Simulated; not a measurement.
Job for the program: R-CCSD(T)/aug-cc-pVDZ on CH2O (SMILES C=O) with ghost functions, monomers drawn apart or pushed together.

Input:
```yaml
crystal:
  periodic: [false, false, false]
  atoms:
    - {symbol: C, position_ang: [-0.16388383, 0.02702744, 4.83369517]}
    - {symbol: O, position_ang: [0.94082416, -0.39290340, 4.62869380]}
    - {symbol: H, position_ang: [-0.55394554, 0.17083264, 5.85966467]}
    - {symbol: H, position_ang: [-0.85108994, 0.29299967, 4.00827835]}
basis:
  gaussian:
    orbitals: aug-cc-pVDZ
    ghost_atoms:
      - {symbol: C, position_ang: [-0.02331446, -0.00315736, 0.11219479]}
      - {symbol: H, position_ang: [-0.92380223, -0.61666894, 0.13498743]}
      - {symbol: H, position_ang: [0.61089034, -0.24874705, 0.96280025]}
      - {symbol: H, position_ang: [0.51752227, -0.19591626, -0.81338865]}
      - {symbol: H, position_ang: [-0.30088969, 1.05004129, 0.15171320]}
magnetization: {spin_polarized: false}
correlation: {method: ccsd_t, electrons: outside_noble_gas}
scf: {lower_state_search: off}
```

Question: What total energy does the run end on?

Answer: -114.2445 hartree (reference determinant -113.8856, T1 diagnostic 0.016).

Question: How many basis functions does it have, and what does it roughly cost on one machine?

Answer: 123 functions; very roughly 5 core-seconds.
